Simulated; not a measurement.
The same path of BClH2 + ClH (6 atoms, charge 0, multiplicity 1) was run 3 times with different band settings. Lost on the way: B1–H2, Cl5–H6. Made: B1–Cl5, H2–H6.

The calculation used an electronic-structure code, RKS PBE-D4/def2-SVP.

Relaxed end points:

```xyz
6
Properties=species:S:1:pos:R:3
B 0.010 0.262 -0.070
H 0.112 0.714 1.051
H 0.961 0.013 -0.777
Cl -1.594 0.253 -0.802
Cl 0.189 -2.227 1.006
H -0.652 -1.915 1.946
```

```xyz
6
Properties=species:S:1:pos:R:3
B 0.010 -0.644 -0.608
H -0.443 0.319 2.353
H 1.043 -0.020 -0.557
Cl -1.479 0.177 -1.020
Cl 0.018 -2.362 -0.280
H -0.124 -0.370 2.467
```

Common settings: movable images 7; climbing image yes; optimiser quadratic models (default); start path through a guess of the saddle point; iteration limit 60; end points relaxed.

| run | spring | force threshold |
| --- | --- | --- |
| 1 | 5.0 eV/Å² | 0.05 eV/Å |
| 2 | 50.0 eV/Å² | 0.05 eV/Å |
| 3 | 5.0 eV/Å² | 0.2 eV/Å |

Question: What does each run give, and how far can it be trusted?

Answer: Run 1: converged after 15 iterations, highest image 0.313 eV above the first end. A vibrational analysis at the climbing image gives one clearly imaginary mode, 569i cm⁻¹: a first-order saddle point.
Run 2: converged after 27 iterations, highest image 0.313 eV above the first end. Another band between the same ends (7 images) ends at a top of the same energy, where a vibrational analysis finds 1 clearly imaginary mode.
Run 3: converged after 23 iterations, highest image 0.306 eV above the first end. The threshold of 0.2 eV/Å is loose, so the images may lie well off the minimum-energy path. The order of the stationary point at the top wasn't checked.
The orbitals stay closed-shell, which can raise the energy where a bond breaks towards radicals; this wasn't checked here.

Wall times: PBE-D4/def2-SVP relaxation (2 runs, 6 atoms), 9.2 to 25 s each; PBE-D4/def2-SVP vibrational analysis, 25 s; PBE-D4/def2-SVP path search (3 runs, 6 atoms), 2 to 3.5 min each. They ran on one thread of Arm Neoverse V2. Launch command: `dft run input.yaml --threads 1 --pin off --max-ram 2048MiB --backend cpu --events-out ev --progress --plain --runs-dir out`. Each time covers all that its run computed. The hosts were shared, and the program was a development build.
